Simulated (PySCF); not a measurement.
Compound: C₄H₇O (charge -1).
Numbering: `[CH3:1]/[CH:2]=[C:3](/[CH3:4])[O-:5]` (hydrogens: H6, H7, H8 on C1; H9 on C2; H10, H11, H12 on C4)

The same species was optimised twice, with GFN2-xTB and with PBE0-D3(BJ)/def2-SVP (PySCF), and the same property calculations (PySCF, gas phase) were run on both structures.

```json
{"coordinate": "C2=C3 (Å)", "GFN2-xTB": "1.361", "PBE0-D3(BJ)/def2-SVP": "1.389", "change": "+0.028"}
{"coordinate": "C1–H6 (Å)", "GFN2-xTB": "1.089", "PBE0-D3(BJ)/def2-SVP": "1.104", "change": "+0.015"}
{"coordinate": "C3–C4 (Å)", "GFN2-xTB": "1.551", "PBE0-D3(BJ)/def2-SVP": "1.537", "change": "-0.014"}
{"coordinate": "C4–H10 (Å)", "GFN2-xTB": "1.092", "PBE0-D3(BJ)/def2-SVP": "1.105", "change": "+0.013"}
{"coordinate": "C4–H12 (Å)", "GFN2-xTB": "1.092", "PBE0-D3(BJ)/def2-SVP": "1.105", "change": "+0.013"}
{"coordinate": "C4–H11 (Å)", "GFN2-xTB": "1.090", "PBE0-D3(BJ)/def2-SVP": "1.104", "change": "+0.014"}
{"coordinate": "C1–H7 (Å)", "GFN2-xTB": "1.102", "PBE0-D3(BJ)/def2-SVP": "1.114", "change": "+0.012"}
{"coordinate": "C1–H8 (Å)", "GFN2-xTB": "1.102", "PBE0-D3(BJ)/def2-SVP": "1.114", "change": "+0.012"}
{"coordinate": "C2–H9 (Å)", "GFN2-xTB": "1.086", "PBE0-D3(BJ)/def2-SVP": "1.097", "change": "+0.011"}
{"coordinate": "C3–O5 (Å)", "GFN2-xTB": "1.270", "PBE0-D3(BJ)/def2-SVP": "1.263", "change": "-0.007"}
{"coordinate": "C1–C2 (Å)", "GFN2-xTB": "1.499", "PBE0-D3(BJ)/def2-SVP": "1.493", "change": "-0.006"}
{"coordinate": "C1–C2–H9 (°)", "GFN2-xTB": "116.7", "PBE0-D3(BJ)/def2-SVP": "119.8", "change": "+3.1"}
{"coordinate": "C3–C4–H11 (°)", "GFN2-xTB": "112.0", "PBE0-D3(BJ)/def2-SVP": "114.3", "change": "+2.3"}
{"coordinate": "C1–C2–C3 (°)", "GFN2-xTB": "122.5", "PBE0-D3(BJ)/def2-SVP": "120.4", "change": "-2.1"}
{"coordinate": "C2–C1–H8 (°)", "GFN2-xTB": "112.8", "PBE0-D3(BJ)/def2-SVP": "114.8", "change": "+2.0"}
{"coordinate": "C2–C1–H7 (°)", "GFN2-xTB": "112.8", "PBE0-D3(BJ)/def2-SVP": "114.8", "change": "+2.0"}
{"coordinate": "H10–C4–H12 (°)", "GFN2-xTB": "107.7", "PBE0-D3(BJ)/def2-SVP": "105.9", "change": "-1.8"}
{"coordinate": "H7–C1–H8 (°)", "GFN2-xTB": "106.7", "PBE0-D3(BJ)/def2-SVP": "105.3", "change": "-1.4"}
{"coordinate": "C2–C1–H6 (°)", "GFN2-xTB": "107.8", "PBE0-D3(BJ)/def2-SVP": "106.7", "change": "-1.1"}
```

Rotational constants: A = 9787, B = 3688, C = 2771 MHz (GFN2-xTB) against A = 9875, B = 3677, C = 2772 MHz (PBE0-D3(BJ)/def2-SVP). Point groups within 0.08 Å: Cs and Cs.

On the GFN2-xTB structure: HOMO (eV) 0.68 [PBE0/pcSseg-1]; LUMO (eV) 6.20 [PBE0/pcSseg-1]; GIAO shielding of C1 (ppm) 171.8 [PBE0/pcSseg-1]; GIAO shielding of C2 (ppm) 121.9 [PBE0/pcSseg-1]; GIAO shielding of C3 (ppm) 20.1 [PBE0/pcSseg-1]; GIAO shielding of C4 (ppm) 156.3 [PBE0/pcSseg-1]; GIAO shielding of O5 (ppm) 39.5 [PBE0/pcSseg-1].

Problem. What do these properties become on the PBE0-D3(BJ)/def2-SVP structure?

Solution. 
```
                                    property          level  on GFN2-xTB  on PBE0-D3(BJ)/def2-SVP  change
                                   HOMO (eV)  PBE0/pcSseg-1         0.68                     0.67   -0.01
                                   LUMO (eV)  PBE0/pcSseg-1         6.20                     6.18   -0.02
energy, GFN2-xTB geometry as zero (kcal/mol)  PBE0/pcSseg-1          0.0                     -0.6    -0.6
                  GIAO shielding of C1 (ppm)  PBE0/pcSseg-1        171.8                    170.2    -1.6
                  GIAO shielding of C2 (ppm)  PBE0/pcSseg-1        121.9                    119.7    -2.2
                  GIAO shielding of C3 (ppm)  PBE0/pcSseg-1         20.1                     17.3    -2.8
                  GIAO shielding of C4 (ppm)  PBE0/pcSseg-1        156.3                    154.9    -1.4
                  GIAO shielding of O5 (ppm)  PBE0/pcSseg-1         39.5                     26.7   -12.8
```

The heavy atoms differ by 0.020 Å rms after alignment. Among all bonds C2=C3 changes most (+0.028 Å). Changes are differences of the printed values. Neither structure is proved a minimum here. Isolated species at its PBE0-D3(BJ)/def2-SVP geometry, gas phase. The geometry's basis has no diffuse functions, a weakness for an anion.

Wall-clock times with 12 atoms in the input: PBE0/pcSseg-1 NMR shielding (2 runs), 8.6 to 14 s each; PBE0-D3(BJ)/def2-SVP geometry optimisation, 15 s. They ran on one thread (processor not recorded). Each time covers all that its run computed.
